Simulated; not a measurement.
# A relaxation, step by step

C$_{2}$H$_{6}$FO (SMILES [F-].COC) (charge -1), closed shell, PBE0-D4/def2-TZVPD. Settings:

```yaml
hamiltonian: {xc: pbe0, dispersion: d4}
relax: {f_tol: 0.005, max_steps: 200}
```

Start (the SMILES describes the start alone):

F1  (-0.531, -0.158, -2.362)
C2  (1.187, -0.249, 0.059)
O3  (0.331, 0.577, 0.847)
C4  (-1.040, 0.350, 0.521)
H5  (1.212, -1.293, 0.466)
H6  (2.210, 0.177, 0.133)
H7  (0.818, -0.278, -1.005)
H8  (-1.411, -0.589, 1.008)
H9  (-1.618, 1.205, 0.929)
H10  (-1.157, 0.256, -0.595)
(Å)

```json
{"step": "1", "energy less the last (meV)": "33.1", "largest force component (eV/Å)": "0.525"}
{"step": "2", "energy less the last (meV)": "4.2", "largest force component (eV/Å)": "0.183"}
{"step": "3", "energy less the last (meV)": "0.4", "largest force component (eV/Å)": "0.053"}
{"step": "4", "energy less the last (meV)": "0.1", "largest force component (eV/Å)": "0.021"}
{"step": "5", "energy less the last (meV)": "0.0", "largest force component (eV/Å)": "0.007"}
{"step": "6", "energy less the last (meV)": "0.0", "largest force component (eV/Å)": "0.008"}
{"step": "7", "energy less the last (meV)": "0.0", "largest force component (eV/Å)": "0.002"}
```

Step 3, positions (Å) and forces (eV/Å):

| atom | x | y | z | Fx | Fy | Fz |
| --- | --- | --- | --- | --- | --- | --- |
| F1 | -0.530 | -0.152 | -2.362 | -0.005 | -0.002 | -0.019 |
| C2 | 1.174 | -0.246 | 0.059 | -0.035 | 0.030 | 0.031 |
| O3 | 0.330 | 0.580 | 0.838 | -0.012 | -0.017 | -0.036 |
| C4 | -1.028 | 0.346 | 0.516 | 0.053 | 0.005 | 0.013 |
| H5 | 1.192 | -1.273 | 0.466 | -0.002 | -0.017 | 0.001 |
| H6 | 2.186 | 0.165 | 0.132 | 0.010 | 0.002 | -0.004 |
| H7 | 0.817 | -0.276 | -0.989 | 0.018 | -0.001 | 0.004 |
| H8 | -1.385 | -0.581 | 1.000 | -0.007 | -0.016 | 0.002 |
| H9 | -1.605 | 1.184 | 0.920 | -0.009 | 0.008 | -0.001 |
| H10 | -1.150 | 0.253 | -0.580 | -0.013 | 0.008 | 0.010 |

Step 5, positions (Å) and forces (eV/Å):

| atom | x | y | z | Fx | Fy | Fz |
| --- | --- | --- | --- | --- | --- | --- |
| F1 | -0.534 | -0.155 | -2.372 | 0.000 | 0.000 | 0.000 |
| C2 | 1.174 | -0.245 | 0.060 | 0.004 | 0.000 | 0.000 |
| O3 | 0.330 | 0.587 | 0.832 | 0.002 | 0.007 | 0.001 |
| C4 | -1.027 | 0.346 | 0.517 | -0.003 | 0.002 | 0.001 |
| H5 | 1.183 | -1.272 | 0.468 | -0.002 | -0.001 | 0.000 |
| H6 | 2.188 | 0.161 | 0.138 | 0.000 | -0.001 | 0.003 |
| H7 | 0.826 | -0.276 | -0.989 | -0.005 | -0.001 | -0.003 |
| H8 | -1.378 | -0.584 | 0.999 | 0.001 | -0.002 | 0.000 |
| H9 | -1.607 | 1.181 | 0.926 | 0.001 | -0.001 | 0.003 |
| H10 | -1.156 | 0.257 | -0.578 | 0.003 | -0.003 | -0.006 |

Step 6, positions (Å) and forces (eV/Å):

```json
{"atom": "F1", "x": "-0.534", "y": "-0.156", "z": "-2.372", "Fx": "0.000", "Fy": "0.000", "Fz": "0.000"}
{"atom": "C2", "x": "1.173", "y": "-0.244", "z": "0.061", "Fx": "-0.005", "Fy": "0.004", "Fz": "-0.006"}
{"atom": "O3", "x": "0.331", "y": "0.592", "z": "0.829", "Fx": "-0.001", "Fy": "-0.003", "Fz": "-0.002"}
{"atom": "C4", "x": "-1.026", "y": "0.347", "z": "0.517", "Fx": "0.003", "Fy": "0.002", "Fz": "-0.008"}
{"atom": "H5", "x": "1.177", "y": "-1.271", "z": "0.469", "Fx": "0.000", "Fy": "-0.002", "Fz": "0.000"}
{"atom": "H6", "x": "2.189", "y": "0.157", "z": "0.139", "Fx": "0.002", "Fy": "0.003", "Fz": "0.003"}
{"atom": "H7", "x": "0.825", "y": "-0.275", "z": "-0.990", "Fx": "0.002", "Fy": "-0.003", "Fz": "0.004"}
{"atom": "H8", "x": "-1.372", "y": "-0.586", "z": "0.998", "Fx": "-0.001", "Fy": "-0.002", "Fz": "0.000"}
{"atom": "H9", "x": "-1.609", "y": "1.178", "z": "0.927", "Fx": "0.001", "Fy": "0.003", "Fz": "0.003"}
{"atom": "H10", "x": "-1.155", "y": "0.258", "z": "-0.579", "Fx": "-0.002", "Fy": "-0.002", "Fz": "0.004"}
```

Last step (7):

F1  (-0.534, -0.156, -2.372)
C2  (1.173, -0.244, 0.060)
O3  (0.331, 0.591, 0.829)
C4  (-1.026, 0.347, 0.517)
H5  (1.178, -1.271, 0.469)
H6  (2.189, 0.158, 0.140)
H7  (0.826, -0.275, -0.990)
H8  (-1.373, -0.586, 0.998)
H9  (-1.608, 1.179, 0.928)
H10  (-1.156, 0.258, -0.579)
(Å)

The run took about 18 s on 4 CPU threads of an Arm Neoverse V2 (shared host).
